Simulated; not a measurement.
Reaction (substitution at a C–C bond): `CC(C)(F)F` + `COCS` → `COCSC` + `CC(F)F`

Isolated molecules relaxed with PBE0-D4/def2-TZVP; ΔE leaves out vibrations. CCSD(T)/CBS adds triple-zeta CCSD(T) − MP2 to the extrapolated MP2 energy (def2 sets, frozen cores). This one scheme is used for every species. DFT in def2-TZVPP. B3LYP here is the variant with VWN-RPA as its local correlation; programs differ in this. One conformer a species, not always the lowest.

```tsv
level	ΔE (kcal/mol)	difference from CCSD(T)/CBS
B3LYP-D4	5.8	-0.9
B2PLYP	6.2	-0.5
PBE	5.6	-1.1
r2SCAN	6.9	0.2
HF/def2-TZVPP	7.0	0.3
SCS-MP2/def2-TZVPP	6.2	-0.5
CCSD(T)/def2-TZVPP	6.9	0.2
SCS-MP2/def2-QZVPP	6.0	-0.7
HF/CBS(def2)	6.9	0.2
CCSD/CBS(def2)	6.9	0.2
CCSD(T)/CBS	6.7	0
```

Largest T1 diagnostic among the species: 0.011.

CCSD(T)/CBS has its own doubt, a few kJ/mol and more with outer-core shells, so smaller differences from it don't rank the levels.

Wall-clock times of runs on species here: PBE0-D4/def2-TZVP vibrational analysis (3 runs), 87 s to 3.2 min each. They ran on 2 to 4 threads of Arm Neoverse V1 or Arm Neoverse V2 (where recorded). Some shared hosts; development build.
